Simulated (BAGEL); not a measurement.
# HF/6-31G(d) (density fitting with qzvpp-jkfit, spherical functions) run of C3H4N2 (SMILES [H]/N=C/CC#N)

Aim: the vertical singlet–triplet gap of C3H4N2 at HF/6-31G* (density fitting with qzvpp-jkfit, spherical functions), from 2 runs. 

The results are computed with BAGEL 1.2.2.

12 further runs of the same task are left out: 12 set aside as unsound or not needed.

**1. The structure to begin with**

The species is C3H4N2 (9 atoms), meant as a singlet with charge 0. As SMILES, `[H]/N=C/CC#N`. The shape is that of a GFN2-xTB optimisation. This is one conformer, not always the lowest.

Bond lengths: N1–C2 1.142 Å, C2–C3 1.442 Å, C3–C4 1.503 Å, C4–N5 1.250 Å, C3–H6 1.093 Å, C3–H7 1.095 Å, C4–H8 1.099 Å, N5–H9 1.017 Å. Some angles: N1–C2–C3 179.3°, C2–C3–C4 110.3°, C3–C4–N5 119.2°, C2–C3–H6 109.7°, C2–C3–H7 108.3°, C4–C3–H6 109.3°, C4–C3–H7 109.6°, C3–C4–H8 114.8°, N5–C4–H8 126.0°, C4–N5–H9 116.3°.

**2. A single-point energy at HF/6-31G(d) (density fitting with qzvpp-jkfit, spherical functions)**

Contents of calc.json:

```json
{ "bagel": [

{
  "title": "molecule",
  "basis": "6-31gs.json",
  "df_basis": "qzvpp-jkfit",
  "angstrom": true,
  "geometry": [
    { "atom": "N", "xyz": [   -1.174250,    2.029710,    1.394490 ] },
    { "atom": "C", "xyz": [   -0.486960,    1.173630,    1.079240 ] },
    { "atom": "C", "xyz": [    0.365820,    0.082590,    0.678420 ] },
    { "atom": "C", "xyz": [   -0.139100,   -0.533490,   -0.595880 ] },
    { "atom": "N", "xyz": [    0.628670,   -0.615020,   -1.579120 ] },
    { "atom": "H", "xyz": [    1.384080,    0.448160,    0.524920 ] },
    { "atom": "H", "xyz": [    0.361360,   -0.668230,    1.475770 ] },
    { "atom": "H", "xyz": [   -1.182750,   -0.874730,   -0.560750 ] },
    { "atom": "H", "xyz": [    0.243130,   -1.042610,   -2.417100 ] }
  ]
},
{ "title": "hf" },
{ "title": "print", "file": "orbitals.molden", "orbitals": true }

]}
```

The basis set 6-31G* is read from a file made from the Basis Set Exchange's data (not shown).

On the command line:

```console
$ BAGEL_NUM_THREADS=1 BAGEL calc.json > calc.out
```

What it wrote:

```text
* using 1 threads per process

  ===============================================================
  ===============================================================

  *** Geometry ***

  { "atom" : "N", "xyz" : [     -2.219011,      3.835596,      2.635204 ] },
  { "atom" : "C", "xyz" : [     -0.920221,      2.217839,      2.039468 ] },
  { "atom" : "C", "xyz" : [      0.691300,      0.156072,      1.282028 ] },
  { "atom" : "C", "xyz" : [     -0.262861,     -1.008150,     -1.126050 ] },
  { "atom" : "N", "xyz" : [      1.188014,     -1.162219,     -2.984104 ] },
  { "atom" : "H", "xyz" : [      2.615532,      0.846900,      0.991955 ] },
  { "atom" : "H", "xyz" : [      0.682871,     -1.262772,      2.788801 ] },
  { "atom" : "H", "xyz" : [     -2.235074,     -1.653000,     -1.059664 ] },
  { "atom" : "H", "xyz" : [      0.459449,     -1.970247,     -4.567657 ] },

  Number of auxiliary basis functions:      451

  Since a DF basis is specified, we compute 2- and 3-index integrals:
    o Being stored without compression. Storage requirement is 0.022 GB

  Number of basis functions:       78
  Number of electrons      :       36

    * METHOD: MOLECULE                             0.20

  *** RHF ***

  === Nuclear Repulsion ===
   142.1437217731

      * DIIS with orbital gradients will be used.

  === RHF iteration (6-31gs.json) ===
      0       -224.49880123          0.02517358           0.05
      1       -224.63022429          0.02159558           0.05
      2       -224.79478113          0.00269594           0.05
      3       -224.79874612          0.00114768           0.05
      4       -224.79941923          0.00032844           0.05
      5       -224.79949194          0.00014097           0.05
      6       -224.79951129          0.00006071           0.05
      7       -224.79951551          0.00001601           0.05
      8       -224.79951575          0.00000729           0.05
      9       -224.79951577          0.00000375           0.05
     10       -224.79951578          0.00000143           0.05
     11       -224.79951578          0.00000040           0.05
     12       -224.79951578          0.00000022           0.05
     13       -224.79951578          0.00000011           0.05
     14       -224.79951578          0.00000005           0.05
     15       -224.79951578          0.00000002           0.05
     16       -224.79951578          0.00000001           0.05
     17       -224.79951578          0.00000000           0.05
    * SCF iteration converged.

    * Permanent dipole moment:
           (   -0.169376,     1.390967,     0.325029) a.u.

    * METHOD: HF                                   1.07

    * METHOD: PRINT                                0.01

  ===============================================================
```

It took 1.4 s on 1 thread of Arm Neoverse V2, shared host; peak memory 0.1 GiB.

**3. The triplet at the same level**

Contents of input.json:

```json
{ "bagel": [

{
  "title": "molecule",
  "basis": "6-31gs.json",
  "df_basis": "qzvpp-jkfit",
  "angstrom": true,
  "geometry": [
    { "atom": "N", "xyz": [      -1.174250,       2.029710,       1.394490 ] },
    { "atom": "C", "xyz": [      -0.486960,       1.173630,       1.079240 ] },
    { "atom": "C", "xyz": [       0.365820,       0.082590,       0.678420 ] },
    { "atom": "C", "xyz": [      -0.139100,      -0.533490,      -0.595880 ] },
    { "atom": "N", "xyz": [       0.628670,      -0.615020,      -1.579120 ] },
    { "atom": "H", "xyz": [       1.384080,       0.448160,       0.524920 ] },
    { "atom": "H", "xyz": [       0.361360,      -0.668230,       1.475770 ] },
    { "atom": "H", "xyz": [      -1.182750,      -0.874730,      -0.560750 ] },
    { "atom": "H", "xyz": [       0.243130,      -1.042610,      -2.417100 ] }
  ]
},

{
  "title": "uhf",
  "nopen": 2
},

{
  "title": "print",
  "file": "orbitals.molden",
  "orbitals": true
}

]}
```

The basis set 6-31G* is read from a file made from the Basis Set Exchange's data (not shown).

On the command line:

```console
$ BAGEL_NUM_THREADS=1 BAGEL input.json > input.out
```

What it wrote:

```text
* using 1 threads per process

  ===============================================================
  ===============================================================

  *** Geometry ***

  { "atom" : "N", "xyz" : [     -2.219011,      3.835596,      2.635204 ] },
  { "atom" : "C", "xyz" : [     -0.920221,      2.217839,      2.039468 ] },
  { "atom" : "C", "xyz" : [      0.691300,      0.156072,      1.282028 ] },
  { "atom" : "C", "xyz" : [     -0.262861,     -1.008150,     -1.126050 ] },
  { "atom" : "N", "xyz" : [      1.188014,     -1.162219,     -2.984104 ] },
  { "atom" : "H", "xyz" : [      2.615532,      0.846900,      0.991955 ] },
  { "atom" : "H", "xyz" : [      0.682871,     -1.262772,      2.788801 ] },
  { "atom" : "H", "xyz" : [     -2.235074,     -1.653000,     -1.059664 ] },
  { "atom" : "H", "xyz" : [      0.459449,     -1.970247,     -4.567657 ] },

  Number of auxiliary basis functions:      451

  Since a DF basis is specified, we compute 2- and 3-index integrals:
    o Being stored without compression. Storage requirement is 0.022 GB

  Number of basis functions:       78
  Number of electrons      :       36

    * METHOD: MOLECULE                             0.20

  *** Open-shell HF ***

  === Nuclear Repulsion ===
   142.1437217731

      * DIIS with orbital gradients will be used.

  === UHF iteration (6-31gs.json) ===
      0       -224.29473937          0.04670899           0.11
      1       -224.46442097          0.04107617           0.11
      2       -224.52207299          0.03497143           0.11
      3       -224.64299898          0.00391503           0.11
      4       -224.65059108          0.00218985           0.11
      5       -224.65384769          0.00103554           0.11
      6       -224.65476743          0.00035556           0.11
      7       -224.65492150          0.00015823           0.11
      8       -224.65495884          0.00008543           0.11
      9       -224.65497267          0.00003359           0.11
     10       -224.65497491          0.00001825           0.11
     11       -224.65497562          0.00001288           0.11
     12       -224.65497617          0.00001163           0.11
     13       -224.65497681          0.00001102           0.11
     14       -224.65497780          0.00001016           0.11
     15       -224.65497935          0.00000795           0.11
     16       -224.65497924          0.00000494           0.11
     17       -224.65497876          0.00000366           0.11
     18       -224.65497860          0.00000241           0.11
     19       -224.65497901          0.00000170           0.11
     20       -224.65497946          0.00000130           0.11
     21       -224.65497987          0.00000106           0.11
     22       -224.65498015          0.00000085           0.11
     23       -224.65498038          0.00000068           0.11
     24       -224.65498047          0.00000059           0.11
     25       -224.65498055          0.00000055           0.11
     26       -224.65498058          0.00000052           0.12
     27       -224.65498062          0.00000048           0.11
     28       -224.65498065          0.00000043           0.11
     29       -224.65498065          0.00000034           0.11
     30       -224.65498064          0.00000028           0.11
     31       -224.65498064          0.00000021           0.11
     32       -224.65498064          0.00000014           0.11
     33       -224.65498065          0.00000010           0.11
     34       -224.65498065          0.00000009           0.11
     35       -224.65498066          0.00000008           0.11
     36       -224.65498066          0.00000008           0.11
     37       -224.65498066          0.00000007           0.11
     38       -224.65498066          0.00000007           0.11
     39       -224.65498066          0.00000006           0.11
     40       -224.65498066          0.00000005           0.11
     41       -224.65498066          0.00000005           0.11
     42       -224.65498066          0.00000004           0.11
     43       -224.65498066          0.00000004           0.11
     44       -224.65498066          0.00000004           0.11
     45       -224.65498066          0.00000003           0.11
     46       -224.65498066          0.00000002           0.11
     47       -224.65498066          0.00000002           0.11
     48       -224.65498066          0.00000001           0.11
     49       -224.65498066          0.00000001           0.11
     50       -224.65498066          0.00000001           0.11
     51       -224.65498066          0.00000001           0.11
    * SCF iteration converged.

    * S^2 (UHF) is 2.0159

    * Permanent dipole moment:
           (   -0.754887,     1.461160,     0.972920) a.u.

    * METHOD: UHF                                  5.75

    * METHOD: PRINT                                0.01

  ===============================================================
```

Wall time 6.3 s (1 thread of Arm Neoverse V2, shared host); peak memory 0.1 GiB.

**4. Outcome**

Level: HF/6-31G* (density fitting with qzvpp-jkfit, spherical functions).

```
                                        quantity          value
                           singlet: total energy  -224.79952 Eh
                          singlet: dipole moment         3.66 D
                            singlet: HOMO energy      -11.84 eV
                            singlet: LUMO energy        3.86 eV
                          singlet: HOMO–LUMO gap       15.71 eV
                           triplet: total energy  -224.65498 Eh
                          triplet: dipole moment         4.86 D
                                   triplet: ⟨S²⟩          2.016
vertical energy of the triplet above the singlet       3.933 eV
```

In words: At this shape the triplet lies 3.93 eV (91 kcal/mol) above the singlet.
